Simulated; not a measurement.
Cost and result for the atomization energy of `FC1CC(=S)O1` (9 atoms, 9 bonds).

Z-matrix (Å, degrees):
```
C
C 1 1.521
O 1 1.433 2 90.4
F 1 1.348 2 115.4 3 -113.1
H 1 1.091 2 119.4 3 114.5
C 2 1.509 1 83.6 3 -1.8
H 2 1.090 1 113.6 3 111.7
H 2 1.089 1 117.5 3 -117.1
S 6 1.596 2 138.0 1 -176.4
```

The species carries charge 0 and has multiplicity 1. All single points use the PBE0-D4/def2-TZVP geometry. Program: an electronic-structure code. All runs use 4 threads of an AMD EPYC 7B13 on a shared host. Times are those of one run each, without the atoms' runs, and a repeat can differ threefold. Electronic energies, without spin–orbit coupling; frozen cores. CCSD(T)/CBS adds CCSD(T) − MP2 in def2-TZVPP to the MP2 limit, and its time is that of the two runs behind it. T1 = 0.016. B3LYP takes the VWN-RPA correlation (the form of Gaussian; ORCA's B3LYP/G). HSE06 is the plane-wave form, built on full-range PBE exchange.

CCSD(T)/CBS is a level of theory with its own doubt, some kJ/mol a heavy atom from the limit and from the frozen cores, so smaller differences don't rank the functionals.

```tsv
level	functions	wall time
revPBE-D4/def2-TZVPP	239	1.8 s
HSE06-D4/def2-TZVPP	239	2.7 s
B3LYP-D4/def2-TZVPP (with forces)	239	3.8 s
r2SCANh-D4/def2-TZVPP	239	4.2 s
B2PLYP/def2-TZVPP	239	4.7 s
PBE-QIDH/def2-TZVPP	239	4.8 s
CCSD(T)/def2-SVP	103	4.9 s
B97M-V/def2-TZVPP	239	5.5 s
ωB97X-V/def2-TZVPP	239	5.5 s
ωB97M-V/def2-TZVPP (with forces)	239	8 s
MP2/def2-QZVPP	445	19 s
CCSD(T)/def2-TZVPP	239	2 min
CCSD(T)/CBS(def2)	–	2.3 min
```

(1) What atomization energy does each give, and how far from CCSD(T)/CBS? (Estimate.)

Answers

(1) Computed: 
```tsv
level	atomization (kcal/mol)	difference from CCSD(T)/CBS	per bond
revPBE-D4/def2-TZVPP	910.5	16.2	1.8
HSE06-D4/def2-TZVPP	910.6	16.3	1.8
B3LYP-D4/def2-TZVPP (with forces)	893.2	-1.1	-0.1
r2SCANh-D4/def2-TZVPP	895.4	1.1	0.1
B2PLYP/def2-TZVPP	886.4	-7.9	-0.9
PBE-QIDH/def2-TZVPP	895.8	1.5	0.2
CCSD(T)/def2-SVP	847.6	-46.7	-5.2
B97M-V/def2-TZVPP	902.2	7.9	0.9
ωB97X-V/def2-TZVPP	900.9	6.6	0.7
ωB97M-V/def2-TZVPP (with forces)	902.2	7.9	0.9
MP2/def2-QZVPP	917.0	22.7	2.5
CCSD(T)/def2-TZVPP	868.5	-25.8	-2.9
CCSD(T)/CBS(def2)	894.3	0.0	0.0
```

In def2-TZVPP, CCSD(T) changes the Hartree–Fock value by +262.9 kcal/mol (the triples alone add +22.2 kcal/mol) and MP2 changes it by +296.3 kcal/mol; breaking electron pairs costs correlation energy, which Hartree–Fock lacks. From PBE to PBE0 (25 % exact exchange), in def2-TZVPP and without D4, the atomization energy moves by −31.5 kcal/mol: exact exchange takes away binding that semilocal exchange gives to molecules. The D4 term adds +7.6 kcal/mol with B3LYP and +3.9 kcal/mol with PBE0; it sums over pairs of atoms, weighted by their polarisabilities, and B3LYP, whose exchange is more repulsive, gets the larger term.
